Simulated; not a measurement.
System: C₂H₄N, charge 0, doublet. C2H4N (SMILES [N]1CC1, doublet).
B3LYP-D3(BJ)/def2-TZVP minimum from the program:
```
C
H 1 1.0860
H 1 1.0860 2 114.31
N 1 1.4549 2 115.67 3 138.13
C 4 1.4549 1 60.86 2 111.23
H 5 1.0860 4 115.67 1 -111.23
H 5 1.0860 6 114.31 4 138.13
```
Charge 0, spin multiplicity 2.

Total energies in hartree. Open shells are spin-unrestricted; no spin-orbit coupling. Cores are frozen in correlated methods. No relativity. Where a partner has so few electrons that a lower coupled-cluster level is exact, that level stands in.

| species | HF/aug-cc-pVTZ | CCSD(T)/aug-cc-pVTZ | HF/aug-cc-pVQZ | CCSD(T)/aug-cc-pVQZ | CCSD(T)/aug-cc-pVDZ | CCSDT(Q)/aug-cc-pVDZ |
|---|---|---|---|---|---|---|
| 1: C2H4N (SMILES C1C[N]1, doublet) | -132.47824 | -133.04064 | -132.48600 | -133.07304 | -132.92322 | -132.92512 |
| 2: C (triplet) | -37.69181 | -37.78183 | -37.69335 | -37.78687 | -37.76487 | -37.76529 |
| 3: N (quartet) | -54.40116 | -54.51692 | -54.40382 | -54.52551 | -54.48698 | -54.48727 |
| 4: H (doublet) | -0.49982 | -0.49982 | -0.49995 | -0.49995 | -0.49933 | -0.49933 |

Problem. Work out the atomisation energy (electronic, to ground-state atoms) in kJ/mol: take Hartree-Fock from aug-cc-pVQZ, extrapolate the CCSD(T) correlation energy as X^-3 (X = 3, 4), and add CCSDT(Q) - CCSD(T) in aug-cc-pVDZ. 1 hartree = 2625.5 kJ/mol.

Solution. 
Species 1: correlation (64·(-0.58704) - 27·(-0.56240))/37 = -0.60502; step -0.00190; E1 = -132.48600 + (-0.60502) + (-0.00190) = -133.09292
Species 2: correlation (64·(-0.09352) - 27·(-0.09002))/37 = -0.09607; step -0.00042; E2 = -37.69335 + (-0.09607) + (-0.00042) = -37.78984
Species 3: correlation (64·(-0.12169) - 27·(-0.11576))/37 = -0.12602; step -0.00029; E3 = -54.40382 + (-0.12602) + (-0.00029) = -54.53013
Species 4: correlation (64·(0.00000) - 27·(0.00000))/37 = 0.00000; step +0.00000; E4 = -0.49995 + (0.00000) + (+0.00000) = -0.49995
-1·E1 +2·E2 +1·E3 +4·E4 = 0.98331 hartree = 2581.7 kJ/mol.
